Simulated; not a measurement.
Input:
A basis named .json is the Basis Set Exchange file of that set.

Input:
```yaml
crystal:
  periodic: [false, false, false]
  atoms:
    - {symbol: Al, position_ang: [-0.00000000, 0.00000000, 0.00000000]}
    - {symbol: F, position_ang: [-0.00033933, 1.63398176, 0.02535082]}
    - {symbol: F, position_ang: [1.41503821, -0.81619414, -0.04509083]}
    - {symbol: F, position_ang: [-1.41469888, -0.81778762, 0.01974001]}
basis:
  gaussian:
    orbitals: aug-cc-pV_T+d_Z.json
total_charge: 1
magnetization: {spin_polarized: true, initial_magnetization: 1}
correlation: {method: ccsd_t, electrons: outside_noble_gas}
```

Question: What final total energy does it print?

Answer: -540.91352 Eh (CCSD(T)/aug-cc-pV(T+d)Z). The basis has 193 functions.

This state (charge 1, doublet) is run at the relaxed geometry of the species with charge 0 and multiplicity 1.

The UHF reference (-540.05348 Eh, ⟨S²⟩ = 0.84) is a saddle point in orbital space, not the lowest UHF solution. The stable one (-540.09027 Eh) gives a slightly higher CCSD(T) energy, -540.91111 Eh. The T1 diagnostic is large (0.051), and the program cautions that the coupled-cluster amplitudes may be one of several solutions.
